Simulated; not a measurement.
Molecule: borane, BH3, net charge 0, singlet state. 
Structure (B3LYP-D3(BJ)/def2-TZVP minimum search):
```xyz
4

B      0.0000     0.0000     0.0000
H     -1.1494    -0.1057    -0.2868
H      0.4289    -0.5640     0.9553
H      0.7205     0.6696    -0.6685
```

Property: atomisation energy (electronic, to ground-state atoms), in kcal/mol. Valence correlation only, unless marked. UHF or UKS for open shells. No spin-orbit coupling. Non-relativistic. The coupled-cluster limit lacks core correlation, which all-electron functionals hold. CBS marks a two-point X^-3 extrapolation of the correlation energy; Hartree-Fock from the larger set (for Q and 5 zeta extrapolated as (X+1)exp(-9√X)).

```json
[
 {"level": "HF/def2-TZVPP", "program": "unnamed code", "atomisation energy (kcal/mol)": "231.5", "minus last row": "-48.6"},
 {"level": "HF/def2-QZVPP", "program": "unnamed code", "atomisation energy (kcal/mol)": "231.8", "minus last row": "-48.3"},
 {"level": "revPBE-D3(BJ)/def2-TZVPD", "program": "unnamed code + dftd3", "atomisation energy (kcal/mol)": "275.4", "minus last row": "-4.7"},
 {"level": "MP2/6-31G", "program": "unnamed code", "atomisation energy (kcal/mol)": "247.6", "minus last row": "-32.5"},
 {"level": "MP2/CBS(def2-TZVPPD,def2-QZVPPD)", "program": "unnamed code", "atomisation energy (kcal/mol)": "279.4", "minus last row": "-0.7"},
 {"level": "RI-MP2/aug-cc-pVTZ", "program": "unnamed code", "atomisation energy (kcal/mol)": "275.4", "minus last row": "-4.7"},
 {"level": "SCS-MP2/def2-QZVPP", "program": "unnamed code", "atomisation energy (kcal/mol)": "282.5", "minus last row": "2.4"},
 {"level": "CCSD(T)/def2-SVP", "program": "unnamed code", "atomisation energy (kcal/mol)": "270.5", "minus last row": "-9.6"},
 {"level": "CCSD(T)/def2-TZVPPD", "program": "unnamed code", "atomisation energy (kcal/mol)": "276.8", "minus last row": "-3.3"},
 {"level": "CCSD(T)/CBS(cc-pVQZ,cc-pV5Z)", "program": "unnamed code", "atomisation energy (kcal/mol)": "280.1", "minus last row": "0.0"}
]
```
